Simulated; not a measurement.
C₂F₃N, SMILES `[C-]#[N+]C(F)(F)F` at its PBE0-D4/def2-TZVP geometry, where that method's forces vanish. The species carries charge 0 and has multiplicity 1.

```xyz
6

C     1.2309   -0.2628    1.7257
N     0.5572   -0.1188    0.7811
C    -0.2506    0.0535   -0.3513
F    -0.9730   -1.0345   -0.5641
F     0.5017    0.2820   -1.4157
F    -1.0662    1.0806   -0.1757
```

(1) What forces (eV/Å) does PBE-D4/def2-TZVPP give on these atoms in the Gaussian-basis code of the program? (Best estimate.)

Results:

(1) The program gave:
```
C1   0.771 -0.165  1.082
N2  -0.433  0.092 -0.606
C3   0.210 -0.045  0.295
F4  -0.546 -0.861 -0.135
F5   0.615  0.175 -0.805
F6  -0.619  0.804  0.171
```

Wall time of a run on this molecule: PBE0-D4/def2-TZVP vibrational analysis, 52 s. It ran on 4 threads of Arm Neoverse V1. Shared host; development build.
